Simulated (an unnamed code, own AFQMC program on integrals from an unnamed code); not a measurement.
## C$_{2}$H$_{8}$AlCl$_{2}$N, singlet, reference energies and how methods fare

```xyz
14

C    -1.3384    0.0664   -1.2544
N    -0.1232    0.8129   -0.8990
Al    0.5992    0.5247    0.9811
C     1.0013   -1.3743    1.1636
Cl    2.2501    1.8877    0.8254
Cl   -1.0825    1.3082    2.0652
H    -2.1168    0.3003   -0.5161
H    -1.6997    0.3162   -2.2628
H    -1.1278   -1.0101   -1.2036
H    -0.2911    1.8205   -0.9623
H     0.6328    0.6241   -1.5617
H     0.0995   -2.0076    1.1225
H     1.4790   -1.5672    2.1388
H     1.7048   -1.7312    0.3922
```

Geometry: a PBE0/def2-SVP stationary point, not shown to be a minimum. Basis def2-SVP. Noble-gas cores (and the filled d shells of Ga–Kr and In–Xe) are frozen. The unnamed code and our own AFQMC program on the same integrals; the CISD trial comes from CCSD amplitudes, and released means the phaseless constraint is let go. ± is one standard error of the sampling.

Best estimates are CCSD(T) at the basis-set limit (def2-TZVPP/QZVPP) plus the step from CCSD(T) to the highest rung at hand in def2-SVP, named in the table (released AFQMC can keep some 10 meV of bias). Fragments are relaxed and keep their bonds. No zero-point, core-correlation or spin–orbit terms. Where CCSD(T) in the larger sets was too dear, only MP2 was extrapolated. Other levels are in def2-SVP, the functionals in def2-TZVP; a dash marks a level that is missing or breaks spin symmetry for a member.

Cautions: C₂H₈AlCl₂N (singlet): the released value is read at 0.63 1/Eh with a noise of 18 meV, more than in the cases checked, later times being too noisy (meV from the phaseless value at times in 1/Eh: 2 ± 18 at 0.21, -12 ± 23 at 0.42, 5 ± 18 at 0.63, -11 ± 23 at 0.90); C₂H₈AlClN (doublet): the released value is read at 0.90 1/Eh with a noise of 21 meV, more than in the cases checked (meV from the phaseless value at times in 1/Eh: -5 ± 15 at 0.21, -4 ± 12 at 0.42, -2 ± 17 at 0.63, -17 ± 21 at 0.90).

```csv
process,best estimate (kJ/mol),highest rung
Al3–Cl5 → C2H8AlClN (doublet) + Cl (doublet),544 ± 3,released AFQMC
to free atoms,5059 ± 2,released AFQMC
```

Errors against the best estimates in kJ/mol, the processes numbered in the order above:

```tsv
level	error, 1	error, 2
MP2	-16	-232
CCSD(T)	-30	-268
ph-AFQMC/CISD	-30 ± 1	-265 ± 1
CCSD(T)/CBS	2	-2
PBE	-25	-4
r2SCAN	-13	-21
PBE0	-22	-51
B3LYP	-31	-91
wB97M-V	11	-2
B2PLYP	-18	-105
```

Cost at the first geometry (cards were shared with other jobs): PBE0/def2-SVP, 11 s on 1 thread of AMD EPYC 7R13 Processor (Zen 3), on a shared host; RCCSD(T)/def2-SVP, 6.5 s on 1 × NVIDIA H100 80GB HBM3 with 1 thread of AMD EPYC 7R13 Processor (Zen 3), with other jobs on the host.

Best estimates are given only where the step beyond CCSD(T) is under 0.3 eV and no member's determinant is very poor (T1 over 0.05, or 0.07 for open shells, ⟨S²⟩ too high by 0.3, two states mixed), so the hardest cases are missing from such tables.

The functionals ran in a triple-zeta set and keep a basis error of their own, a few kJ/mol for each bond in atomization energies and more for double hybrids, so close places among them and the extrapolated levels can swap.

Each member of a difference takes its own highest rung, so a best estimate needn't equal the limit plus the step of one row. Released energies are given only where the last usable release times agree within the noise; a slower fall can still hide under it.
